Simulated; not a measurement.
**Molecular dynamics of C4H10N, charge +1**

The input (input.yaml):

```yaml
crystal:
  periodic: [false, false, false]
  atoms:
    - { symbol: "N", position_ang: [0.38914, 0.182776, -2.328612] }
    - { symbol: H, position_ang: [1.236197, 0.806341, -2.278817] }
    - { symbol: H, position_ang: [-0.25606, 0.292907, -1.36752] }
    - { symbol: H, position_ang: [0.713215, -0.81178, -2.450882] }
    - { symbol: H, position_ang: [-0.173704, 0.455853, -3.175799] }
    - { symbol: C, position_ang: [-1.253892, 0.618806, -0.219425] }
    - { symbol: C, position_ang: [-0.687813, -0.253716, 0.670159] }
    - { symbol: C, position_ang: [0.390599, 0.090938, 1.615606] }
    - { symbol: C, position_ang: [0.90584, -0.81897, 2.458977] }
    - { symbol: H, position_ang: [-1.052239, 1.690935, -0.129972] }
    - { symbol: H, position_ang: [-2.167385, 0.334208, -0.750495] }
    - { symbol: H, position_ang: [-1.019912, -1.305681, 0.675671] }
    - { symbol: H, position_ang: [0.728494, 1.13319, 1.631249] }
    - { symbol: H, position_ang: [0.563872, -1.861771, 2.464128] }
    - { symbol: H, position_ang: [1.683648, -0.553839, 3.185932] }
total_charge: 1
basis:
  gaussian: { orbitals: STO-3G }
hamiltonian:
  xc: cam_b3lyp
md:
  timestep: 0.5
  n_steps: 277
  ensemble: nve
  temperature: 500.0
  initial_velocities: maxwell_boltzmann
  seed: 381697
scf:
  lower_state_search: "off"
```

Command:

```bash
$ dft run input.yaml --threads 1 --pin off --max-ram 2048MiB --backend cpu --events-out ev --progress --plain --runs-dir out
```

It starts from a relaxed structure.

Output, in part (step lines, the closing report, with atoms numbered from 0):

```
md step     0: t =     0.00 fs  T =   500.0 K  F+E_penalty+E_count = -5719.05607763 eV  E_kin = 0.840190 eV  conserved = -5718.21588764 eV  (13 SCF iters)
md step     1: t =     0.50 fs  T =   472.3 K  F+E_penalty+E_count = -5719.00897545 eV  E_kin = 0.793569 eV  conserved = -5718.21540664 eV  (20 SCF iters)
md step     2: t =     1.00 fs  T =   398.7 K  F+E_penalty+E_count = -5718.88222920 eV  E_kin = 0.669952 eV  conserved = -5718.21227748 eV  (20 SCF iters)
md step     3: t =     1.50 fs  T =   309.0 K  F+E_penalty+E_count = -5718.72694461 eV  E_kin = 0.519249 eV  conserved = -5718.20769585 eV  (20 SCF iters)
md step     4: t =     2.00 fs  T =   243.7 K  F+E_penalty+E_count = -5718.61406571 eV  E_kin = 0.409529 eV  conserved = -5718.20453646 eV  (19 SCF iters)
md step     5: t =     2.50 fs  T =   230.0 K  F+E_penalty+E_count = -5718.59152348 eV  E_kin = 0.386424 eV  conserved = -5718.20509981 eV  (20 SCF iters)
md step     6: t =     3.00 fs  T =   263.3 K  F+E_penalty+E_count = -5718.65120049 eV  E_kin = 0.442504 eV  conserved = -5718.20869607 eV  (20 SCF iters)
md step     7: t =     3.50 fs  T =   313.0 K  F+E_penalty+E_count = -5718.73851058 eV  E_kin = 0.526008 eV  conserved = -5718.21250212 eV  (20 SCF iters)
[... lines left out ...]
md step   274: t =   137.00 fs  T =   199.1 K  F+E_penalty+E_count = -5718.54239015 eV  E_kin = 0.334618 eV  conserved = -5718.20777211 eV  (20 SCF iters)
md step   275: t =   137.50 fs  T =   169.7 K  F+E_penalty+E_count = -5718.49139350 eV  E_kin = 0.285119 eV  conserved = -5718.20627475 eV  (20 SCF iters)
md step   276: t =   138.00 fs  T =   172.7 K  F+E_penalty+E_count = -5718.49707856 eV  E_kin = 0.290239 eV  conserved = -5718.20684004 eV  (20 SCF iters)
md step   277: t =   138.50 fs  T =   203.4 K  F+E_penalty+E_count = -5718.55084066 eV  E_kin = 0.341750 eV  conserved = -5718.20909071 eV  (20 SCF iters)
Total energy: -5718.55096174 eV, -210.1528716711 hartree
Atom 0 at     0.530619     0.073730    -2.128485 Å, force    -0.668183    -0.027870     0.196653 eV/Å
Atom 1 at     1.461060    -0.277051    -1.764714 Å, force    -0.280502     0.244651     0.066514 eV/Å
Atom 2 at    -0.298183     0.194374    -1.288016 Å, force     0.502620     0.000278     0.019815 eV/Å
Atom 3 at     0.233419    -0.562339    -2.909517 Å, force    -0.237898    -0.371427     0.098262 eV/Å
Atom 4 at     0.654302     1.005151    -2.586958 Å, force     0.359799     0.483212     0.041465 eV/Å
Atom 5 at    -1.446703     0.649712    -0.161695 Å, force     2.764604    -3.251877     2.000603 eV/Å
Atom 6 at    -0.737150    -0.246231     0.686233 Å, force    -1.418954     5.799947    -2.064451 eV/Å
Atom 7 at     0.360897     0.191178     1.534882 Å, force     0.446344    -1.403973     0.690257 eV/Å
Atom 8 at     0.977163    -0.795704     2.209282 Å, force     1.424903     0.207391     0.770136 eV/Å
Atom 9 at    -1.344543     1.703324    -0.006727 Å, force     0.136246     1.037352    -0.110075 eV/Å
Atom 10 at    -2.288733     0.251986    -0.666577 Å, force    -1.424369    -0.238469    -0.854799 eV/Å
Atom 11 at    -0.933906    -1.265528     0.674437 Å, force    -0.699235    -2.980597    -0.157125 eV/Å
Atom 12 at     0.665344     1.226661     1.626212 Å, force     0.041497     0.505313    -0.242974 eV/Å
Atom 13 at     0.624687    -1.823327     2.190340 Å, force    -0.283581    -0.421236    -0.314748 eV/Å
Atom 14 at     1.906128    -0.686733     2.811838 Å, force    -0.663292     0.417307    -0.139533 eV/Å
Dipole moment:     0.493788    -0.055990    -1.491939 e Å
```

The steps, from the saved trajectory:

```csv
time (fs),T (K),potential energy less start (eV),conserved less start (meV/atom)
0.0,500,0.000,0.00
4.5,338,0.274,0.13
9.0,324,0.299,0.20
13.5,329,0.289,0.11
18.0,261,0.407,0.40
22.5,242,0.439,0.36
27.0,186,0.537,0.56
31.5,230,0.464,0.65
36.0,156,0.588,0.61
40.5,129,0.632,0.65
45.0,197,0.517,0.56
49.5,287,0.363,0.31
54.0,242,0.440,0.44
58.5,344,0.264,0.17
63.0,317,0.312,0.27
67.5,297,0.346,0.25
72.0,338,0.274,0.14
76.5,273,0.387,0.40
81.0,248,0.427,0.29
85.5,182,0.543,0.56
90.0,168,0.567,0.65
94.5,167,0.569,0.61
99.0,145,0.608,0.72
103.5,187,0.535,0.58
108.0,251,0.425,0.44
112.5,175,0.553,0.50
117.0,271,0.388,0.24
121.5,320,0.307,0.32
126.0,332,0.285,0.18
130.5,271,0.388,0.23
135.0,324,0.299,0.24
```

All steps were run. The conserved energy stayed within 0.76 meV per atom of its start (net change 0.45 meV per atom), so the integration is sound. The temperature averaged 0.49 of the 500 K drawn at the start: a run that starts near a minimum puts about half its kinetic energy into the potential. A run of 0.14 ps of so small a system gives no equilibrium averages. Limits of this set-up: minimal basis, the dipole of an ion depends on the origin.

The same pairs are bonded in the first frame and the last. Pairs count as bonded within 1.25 times the sum of covalent radii (0.12 Å more for H–H).

Last frame:

```xyz
15
Properties=species:S:1:pos:R:3
N 0.531 0.074 -2.128
H 1.461 -0.277 -1.765
H -0.298 0.194 -1.288
H 0.233 -0.562 -2.909
H 0.654 1.005 -2.587
C -1.447 0.650 -0.162
C -0.737 -0.246 0.686
C 0.361 0.191 1.535
C 0.977 -0.796 2.209
H -1.345 1.703 -0.007
H -2.289 0.252 -0.667
H -0.934 -1.266 0.674
H 0.665 1.227 1.626
H 0.625 -1.823 2.190
H 1.906 -0.687 2.812
```

Time of the run: 14 min on 1 CPU thread of a shared host.
